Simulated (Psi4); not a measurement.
# U-wB97X-V/def2-TZVPP run of AlF2 (SMILES [F][Al][F])

What is the vertical ionisation energy of AlF2 at U-wB97X-V/def2-TZVPP? 

The calculation is run with Psi4 1.11.

**1. The system as given**

AlF2 has 3 atoms, charge 0, and is taken as a doublet. SMILES: `[F][Al][F]`. The shape is that of a PBE0-D4/def2-TZVP optimisation.

Bond lengths: F1–Al2 1.647 Å, Al2–F3 1.647 Å. Angles: F1–Al2–F3 119.7°.

**2. The energy at U-wB97X-V/def2-TZVPP**

alf2.inp

```
memory 1600 MB

molecule mol {
  0 2
  F
  Al 1 1.646548
  F 2 1.646538 1 119.65199
  symmetry c1
}

set globals {
  basis                def2-TZVPP
  reference            uks
  puream               true
  e_convergence        1e-09
  d_convergence        1e-08
  scf_type             pk
  dft_radial_points    99
  dft_spherical_points 590
  maxiter              200
}

energy_value = energy('wb97x-v')
```

The run is started by

```console
$ psi4 alf2.inp alf2.out -n 1
```

alf2.out:

```text
Psi4 1.11 release

  Memory set to   1.490 GiB by Python driver.

   => Loading Basis Set <=

    Name: DEF2-TZVPP
    Role: ORBITAL
    Keyword: BASIS

         ---------------------------------------------------------
                                   SCF
                              UKS Reference
                        1 Threads,   1525 MiB Core
         ---------------------------------------------------------

  ==> Geometry <==

    Molecular point group: c1
    Full point group: Cs

    Geometry (in Angstrom), charge = 0, multiplicity = 2:

[... 142 lines left out ...]
                        Total Energy        Delta E     RMS |[F,P]|
[... 4 lines left out ...]
   @UKS iter   3:  -442.20929955441841   -1.95478e-01   3.62156e-04 ADIIS/DIIS
[... 3 lines left out ...]
   @UKS iter   7:  -442.20991852870401   -2.50334e-06   2.15222e-06 DIIS
[... 3 lines left out ...]
   @UKS iter  11:  -442.20991866506773   -6.03677e-11   3.26735e-08 DIIS
[... 11 lines left out ...]
   @S^2 Expected:                7.500000000E-01
[... 41 lines left out ...]
    Final Occupation by Irrep:
[... 12 lines left out ...]
    Two-Electron Energy =                 292.9080746192570928
[... 3 lines left out ...]
    Total Energy =                       -442.2099186650820002
[... 10 lines left out ...]
Computation Completed

Properties will be evaluated at   0.000000,   0.000000,   0.000000 [a0]

Properties computed using the SCF density matrix

 Multipole Moments:

 ------------------------------------------------------------------------------------
     Multipole            Electronic (a.u.)      Nuclear  (a.u.)        Total (a.u.)
 ------------------------------------------------------------------------------------

 L = 1.  Multiply by 2.5417464519 to convert [e a0] to [Debye]
 Dipole X            :         -0.4250630           -0.1725086           -0.5975717
 Dipole Y            :         -0.2471512           -0.1002989           -0.3474500
 Dipole Z            :         -0.0000000            0.0000000           -0.0000000
 Magnitude           :                                                    0.6912405

 ------------------------------------------------------------------------------------

	total time  =         28 seconds =       0.47 minutes

    Psi4 run time: 0:00:27.31
```

It took 29 s on 1 thread of Intel Xeon Platinum 8488C (Sapphire Rapids), shared host; peak memory 0.76 GiB.

**3. The singlet cation**

input.inp

```
memory 1600 MB

molecule geom {
  1 1
  F      0.533000    -1.361200     0.136400
  Al     0.388700     0.275400     0.245200
  F     -0.932500     1.021000    -0.394800
  symmetry c1
  no_reorient
  no_com
}

set {
  basis def2-TZVPP
  puream true
  e_convergence 1e-09
  d_convergence 1e-08
  scf_type pk
  dft_radial_points 99
  dft_spherical_points 590
}

result, w = energy("wb97x-v", return_wfn=True)
print_variables()
```

The run is started by

```console
$ psi4 -n 1 input.inp input.out
```

input.out:

```text
Psi4 1.11 release

  Memory set to   1.490 GiB by Python driver.

   => Loading Basis Set <=

    Name: DEF2-TZVPP
    Role: ORBITAL
    Keyword: BASIS

         ---------------------------------------------------------
                                   SCF
                              RKS Reference
                        1 Threads,   1525 MiB Core
         ---------------------------------------------------------

  ==> Geometry <==

    Molecular point group: c1
    Full point group: C1

    Geometry (in Angstrom), charge = 1, multiplicity = 1:

[... 89 lines left out ...]
    Weights Tolerance      =       1.00E-15
[... 57 lines left out ...]
   @RKS iter   3:  -441.86136478279400   -2.32328e-01   3.28941e-04 ADIIS/DIIS
[... 4 lines left out ...]
   @RKS iter   8:  -441.86174266574267   -2.24790e-08   2.36525e-07 DIIS
[... 4 lines left out ...]
  Energy and wave function converged.
[... 37 lines left out ...]
    Two-Electron Energy =                 284.1312359323418377
[... 18 lines left out ...]
 Dipole X            :         -0.9465055            2.7544648            1.8079593
[... 26 lines left out ...]
  "SCF TOTAL ENERGY"            =>    -441.861742666878
[... 5 lines left out ...]
  Array Variable Map:
  ----------------------------------------------------------------------------
  "CURRENT DIPOLE"              =>       1.807959259117 ... 1.146323791197 1 by 3
  "SCF DIPOLE"                  =>       1.807959259117 ... 1.146323791197 1 by 3
  "SCF TOTAL ENERGIES"          =>    -441.278597924782 ... -441.861742666878 1 by 13

    Psi4 run time: 0:00:22.42
```

It took 23 s on 1 thread of Intel Xeon Platinum 8488C (Sapphire Rapids), shared host; peak memory 0.75 GiB.

**4. Outcome**

At U-wB97X-V/def2-TZVPP:

```
                                          quantity          value
                        doublet AlF2: total energy  -442.20992 Eh
                       doublet AlF2: dipole moment         1.76 D
  doublet AlF2: HOMO energy (highest over α and β)       -9.14 eV
   doublet AlF2: LUMO energy (lowest over α and β)       -1.36 eV
                                doublet AlF2: ⟨S²⟩          0.751
                      singlet cation: total energy  -441.86174 Eh
                       singlet cation: HOMO energy      -20.92 eV
                       singlet cation: LUMO energy       -9.72 eV
                     singlet cation: HOMO–LUMO gap       11.21 eV
vertical ionisation energy (to the singlet cation)       9.474 eV
```

What this shows: Removing an electron at fixed nuclei costs 9.47 eV (914 kJ/mol). The negative HOMO energy of the first species, 9.14 eV, lies 0.34 eV below that difference.
